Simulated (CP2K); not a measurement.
# C3H8O2 (dimethoxymethane): GFN1-xTB

What is the energy change on altering one bond length of C3H8O2 (dimethoxymethane) at GFN1-xTB? 

The calculation is run with CP2K 2026.2.

4 further runs of the same task are left out: 3 that didn't finish, 1 set aside as unsound or not needed.

**1. Starting point**

C3H8O2 has 13 atoms, charge 0, and is taken as a singlet. As SMILES, `COCOC`. The coordinates come from a PBE0-D4/def2-TZVP relaxation. This is one conformer, not always the lowest.

Bond lengths: C1–O2 1.409 Å, O2–C3 1.392 Å, C3–O4 1.392 Å, O4–C5 1.409 Å, C1–H6 1.090 Å, C1–H7 1.098 Å, C1–H8 1.095 Å, C3–H9 1.098 Å, C3–H10 1.098 Å, C5–H11 1.090 Å, C5–H12 1.098 Å, C5–H13 1.095 Å. Some angles: C1–O2–C3 113.2°, O2–C3–O4 113.9°, C3–O4–C5 113.2°, O2–C1–H6 107.2°, O2–C1–H7 110.9°, O2–C1–H8 111.8°, O2–C3–H9 110.9°, O2–C3–H10 105.4°, O4–C3–H9 105.4°, O4–C3–H10 110.9°.

**2. The energy at GFN1-xTB**

job.inp reads:

```
&GLOBAL
   PROJECT_NAME job
   RUN_TYPE ENERGY
   PRINT_LEVEL MEDIUM
&END
&FORCE_EVAL
   METHOD QS
   &DFT
      CHARGE 0
      MULTIPLICITY 1
      # Quickstep
      &QS
         METHOD XTB
         EPS_DEFAULT 1.0E-10
         &XTB
            GFN_TYPE 1
            CHECK_ATOMIC_CHARGES F
         &END
      &END
      # cluster boundary conditions
      &POISSON
         PERIODIC NONE
         POISSON_SOLVER ANALYTIC
      &END
      &SCF
         SCF_GUESS ATOMIC
         EPS_SCF 1.0E-07
         MAX_SCF 80
         &DIAGONALIZATION
            ALGORITHM STANDARD
         &END
         &MIXING
            METHOD BROYDEN_MIXING
            ALPHA 0.4
            NBUFFER 8
         &END
      &END
      &PRINT
         &MOMENTS
            PERIODIC F
            REFERENCE COM
            MAX_MOMENT 1
         &END
         &MO ON
            ENERGIES T
            OCCUPATION_NUMBERS T
            NDIGITS 6
            &EACH
               QS_SCF 0
            &END
            ADD_LAST NUMERIC
         &END
         &HIRSHFELD OFF
         &END
      &END
   &END
   # atoms, cell and kinds
   &SUBSYS
      &CELL
         ABC [angstrom] 13.6 13.7 14.5
         PERIODIC NONE
      &END
      &COORD
         UNIT bohr
         C     -1.9358354    -1.4915608     2.5507523
         O      0.4954862    -0.4824471     2.1537209
         C      1.5333238    -1.1618036    -0.1651621
         O      0.2912068    -0.1177299    -2.2347901
         C      0.5601148     2.5259969    -2.3954168
         H     -2.5314771    -0.9172731     4.4363211
         H     -1.9038991    -3.5644014     2.4532425
         H     -3.2947375    -0.7868820     1.1597249
         H      1.4395934    -3.2151800    -0.4431408
         H      3.5077096    -0.5302572    -0.0931635
         H     -0.4047793     3.1318431    -4.1105323
         H      2.5611458     3.0621122    -2.5193829
         H     -0.2789236     3.4820094    -0.7643942
      &END
      &TOPOLOGY
         &CENTER_COORDINATES
         &END
      &END
   &END
&END
```

Command:

```bash
$ OMP_NUM_THREADS=1 cp2k.psmp -i job.inp > job.out 2>&1
```

Log, cut to the lines that bear on the results:

```text
CP2K| version string:                                       CP2K version 2026.2
[...]
 GLOBAL| Method name                                                        CP2K
[...]
 GLOBAL| Run type                                                         ENERGY
[...]
                             - Atoms:                                         13
[...]
                             - Spherical basis functions:                     36
[...]
 Number of electrons:                                                         32
[...]
     1 NoMix/Diag. 0.40E+00    0.0     0.61811081       -19.8654189115 -1.99E+01
[...]
    43 Broy./Diag. 0.40E+00    0.0     0.00000003       -20.0580362848  4.54E-08
  *** SCF run converged in    43 steps ***
[...]
 TB_DIPOLE| Moment [Debye]         -0.08589147       0.06493429       0.00950597
 TB_DIPOLE| Derivative [a.u.]       0.00000000       0.00000000       0.00000000
[...]
 ENERGY| Total FORCE_EVAL ( QS ) energy [hartree]            -20.058036284803933
[...]
```

Wall time 0.54 s (1 thread of Arm Neoverse N1, shared host); peak memory 0.24 GiB.

**3. The distorted shape, same level**

run.inp reads:

```
&GLOBAL
 PROJECT run
 RUN_TYPE ENERGY
 PRINT_LEVEL MEDIUM
&END

&FORCE_EVAL
 METHOD QS
 &DFT
  &QS
   METHOD XTB
   EPS_DEFAULT 1.0E-10
   &XTB
    GFN_TYPE 1
    CHECK_ATOMIC_CHARGES F
   &END
  &END
  &POISSON
   PERIODIC NONE
   POISSON_SOLVER ANALYTIC
  &END
  ! self-consistent field
  &SCF
   SCF_GUESS ATOMIC
   EPS_SCF 1.0E-07
   MAX_SCF 80
   &DIAGONALIZATION
    ALGORITHM STANDARD
   &END
   &MIXING
    METHOD BROYDEN_MIXING
    ALPHA 0.4
    NBUFFER 8
   &END
  &END
  ! extra output
  &PRINT
   &MOMENTS
    PERIODIC F
    REFERENCE COM
    MAX_MOMENT 1
   &END
   &MO ON
    ENERGIES T
    OCCUPATION_NUMBERS T
    NDIGITS 6
    &EACH
     QS_SCF 0
    &END
    ADD_LAST NUMERIC
   &END
   &HIRSHFELD OFF
   &END
  &END
 &END
 &SUBSYS
  &CELL
   ABC 14.9 13.7 14.5
   PERIODIC NONE
  &END
  &COORD
   UNIT bohr
   C     -4.3050210    -2.2493920     2.4643559
   O     -1.8736994    -1.2402783     2.0673245
   C     -0.8358618    -1.9196348    -0.2515585
   O     -2.0779788    -0.8755611    -2.3211865
   C     -1.8090707     1.7681657    -2.4818132
   H     -4.9006627    -1.6751043     4.3499247
   H     -4.2730846    -4.3222326     2.3668461
   H     -5.6639230    -1.5447132     1.0733285
   H     -0.9295922    -3.9730112    -0.5295372
   H      3.5077096    -0.5302572    -0.0931635
   H     -2.7739649     2.3740119    -4.1969287
   H      0.1919603     2.3042810    -2.6057793
   H     -2.6481091     2.7241782    -0.8507906
  &END
  &TOPOLOGY
   &CENTER_COORDINATES
   &END
  &END
 &END
&END
```

Command:

```bash
$ OMP_NUM_THREADS=1 cp2k.psmp -i run.inp > run.out 2>&1
```

Log, cut to the lines that bear on the results:

```text
CP2K| version string:                                       CP2K version 2026.2
[...]
 GLOBAL| Method name                                                        CP2K
[...]
 GLOBAL| Run type                                                         ENERGY
[...]
                             - Atoms:                                         13
[...]
                             - Spherical basis functions:                     36
[...]
 Number of electrons:                                                         32
[...]
     1 NoMix/Diag. 0.40E+00    0.0     1.56136762       -19.5268614342 -1.95E+01
[...]
    67 Broy./Diag. 0.40E+00    0.0     0.00000006       -19.8931042831  5.62E-08
  *** SCF run converged in    67 steps ***
[...]
 TB_DIPOLE| Moment [Debye]         -1.48227667       0.07662326      -0.16963552
 TB_DIPOLE| Derivative [a.u.]       0.00000000       0.00000000       0.00000000
[...]
 ENERGY| Total FORCE_EVAL ( QS ) energy [hartree]            -19.893104283106215
[...]
```

Run time: 0.6 s. Hardware: 1 thread of Arm Neoverse N1, shared host; peak memory 0.24 GiB.

**4. Results**

At GFN1-xTB:

```
                                                          quantity         value
                                         first shape: total energy  -20.05804 Eh
            first shape: dipole moment (from atomic charges alone)        0.11 D
                                          first shape: HOMO energy     -12.33 eV
                                    first shape: dispersion energy  -9.24 kJ/mol
                                     distorted shape: total energy  -19.89310 Eh
        distorted shape: dipole moment (from atomic charges alone)        1.49 D
                                      distorted shape: HOMO energy     -10.93 eV
                                distorted shape: dispersion energy  -9.74 kJ/mol
energy change with the C3–H10 bond stretched from 1.098 to 2.415 Å      4.488 eV
```

**Reading.** One bond (distorted shape) is far stretched, which a spin-restricted single reference describes badly. With the C3–H10 bond stretched from 1.098 to 2.415 Å the energy rises by 4.49 eV (433 kJ/mol). The first shape isn't relaxed at this level, so the change isn't measured from a minimum. A restricted reference can't describe the breaking bond well at this length. The dipole (first shape) comes from point charges on the atoms alone, without atomic dipoles, so it is partial. The dipole (distorted shape) comes from point charges on the atoms alone, without atomic dipoles, so it is partial.
